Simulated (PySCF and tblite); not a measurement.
The numbers below are computed, except where a source is named.
System: trimethylhydrazine, C₃H₁₀N₂, numbered as in [CH3:1][NH:2][N:3]([CH3:4])[CH3:5].

For the pyramidal inversion at N3: electronic barrier 7.21 kcal/mol, zero-point change -0.93 kcal/mol, thermal and entropy terms at 350 K a further -0.18 kcal/mol (symmetry numbers apart). The minimum is C1, the saddle C1. The path came from a restrained scan, a climbing-image band and a saddle search at GFN2-xTB; energies are PBE0/pcSseg-1 + D3(BJ)//PBE0-D3(BJ)/def2-SVP, thermal terms GFN2-xTB. Rates follow Eyring's equation with the number of equivalent paths and no tunnelling. Run with tblite and PySCF.

Question: How many equivalent paths lead out of the minimum?

Answer: 1: the symmetry number of the minimum is 1, that of the saddle displaced along its mode 1.

Question: Work out the rate at 350 K.

Answer: ΔG‡ = 6.10 kcal/mol; k_B T/h = 7.3×10¹² s⁻¹; exp(−ΔG‡/RT) = 0.00016; times 1 gives k = 1.1×10⁹ s⁻¹. Wigner's tunnelling factor for the 288i cm⁻¹ mode would be 1.06.

Timing: the run behind this (15 atoms in its input) took 3.3 min on one thread of Arm Neoverse V2, with a peak memory of 0.67 GiB. The host was shared with other jobs.
